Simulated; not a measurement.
Job for the program: R-wB97X-V/def2-TZVPPD on C2H6O (a complex). Files ending in .json are basis or fitting sets from the Basis Set Exchange.

Input:
```yaml
crystal:
  periodic: [false, false, false]
  atoms:
    - {symbol: O, position_ang: [0.13675347, 0.07344211, -0.50661807]}
    - {symbol: H, position_ang: [-0.67679926, 0.52212721, -0.75763626]}
    - {symbol: H, position_ang: [0.11647602, 0.04017528, 0.45891257]}
    - {symbol: C, position_ang: [-0.31493955, -0.58443855, 2.81457201]}
    - {symbol: C, position_ang: [0.31338685, 0.58295074, 2.86477569]}
    - {symbol: H, position_ang: [-1.39442967, -0.65328000, 2.87638722]}
    - {symbol: H, position_ang: [0.22484403, -1.51824693, 2.71351758]}
    - {symbol: H, position_ang: [1.39300471, 0.65215899, 2.80695520]}
    - {symbol: H, position_ang: [-0.22673489, 1.51626397, 2.96956049]}
basis:
  gaussian:
    orbitals: def2-TZVPPD.json
hamiltonian:
  xc: {name: wB97X-V}
scf: {lower_state_search: off}
```

It printed:

```
WARN dft: RAYON_NUM_THREADS=1 ignored (pool sized by the plan → 1); use --threads N
Functional definition: wB97X-V
these checks for a lower state are left out or cut short: stability, starts, cluster_reference, orbital_swaps, neighbouring_geometries, increment
integrals: 0.11 GiB planned
886 factors; their error is unknown
integrals: 0.15 GiB planned
302 factors; integrals over basis functions are off by at most 2.9e-5 eV
mean field: 1.17 GiB planned
mean field evaluation 1: about -4213.6219 eV, gradient 5.3e1 eV
mean field evaluation 2: about -4214.3847 eV, gradient 5.2e1 eV
mean field evaluation 4: about -4218.6213 eV, gradient 1.3e0 eV
mean field evaluation 8: about -4218.6185 eV, gradient 5.4e-1 eV
mean field evaluation 16: about -4218.6188 eV, gradient 8.2e-6 eV
mean field -4218.61881302 eV, -155.0313818959 hartree, gradient 8.4e-6 eV, S^2 0.000000; 0 other end points of the search recorded, 0 dependent functions left out
reference -4218.61881064 eV, -155.0313818085 hartree; 13, 13 occupied and 203, 203 virtual orbitals, 886 factors
Total energy: -4218.61881064 eV, -155.0313818085 hartree
Checks for a lower state left out: stability, starts, cluster_reference, orbital_swaps, neighbouring_geometries, increment
```

Self-consistency was reached.

Cost: very roughly 4 core-seconds.
